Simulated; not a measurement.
A run for the program: R-wB97M-V/def2-TZVPPD on C2H4 (SMILES C=C) with ghost functions, monomers drawn apart or pushed together. Files ending in .json are basis or fitting sets from the Basis Set Exchange.

Input:
```yaml
crystal:
  periodic: [false, false, false]
  atoms:
    - {symbol: C, position_ang: [-0.38780770, -0.56419932, -0.41899659]}
    - {symbol: C, position_ang: [0.34346237, 0.54122439, -0.43295338]}
    - {symbol: H, position_ang: [0.06642078, -1.54771501, -0.42256377]}
    - {symbol: H, position_ang: [-1.47053193, -0.53076805, -0.40563144]}
    - {symbol: H, position_ang: [-0.11074857, 1.52474235, -0.43176067]}
    - {symbol: H, position_ang: [1.42618238, 0.50773441, -0.44873624]}
basis:
  gaussian:
    orbitals: def2-TZVPPD.json
    ghost_atoms:
      - {symbol: C, position_ang: [0.05387709, 0.02699765, 5.56767152]}
      - {symbol: C, position_ang: [0.06919494, 0.03526364, 6.76504648]}
      - {symbol: H, position_ang: [0.04130981, 0.01832778, 4.50241430]}
      - {symbol: H, position_ang: [0.08178141, 0.04396507, 7.82749145]}
hamiltonian:
  xc: {name: wB97M-V}
scf: {lower_state_search: off}
```

The head of its log:

```
WARN dft: RAYON_NUM_THREADS=1 ignored (pool sized by the plan → 1); use --threads N
Functional definition: wB97M-V
these checks for a lower state are left out or cut short: stability, starts, cluster_reference, orbital_swaps, neighbouring_geometries, increment
integrals: 0.14 GiB planned
1000 factors; their error is unknown
integrals: 0.17 GiB planned
340 factors; integrals over basis functions are off by at most 7.7e-5 eV
mean field: 1.29 GiB planned
mean field evaluation 1: about -2135.3558 eV, gradient 3.4e1 eV
mean field evaluation 2: about -2136.7623 eV, gradient 2.3e1 eV
```

Give the final energy of this run.

-78.5683 hartree.
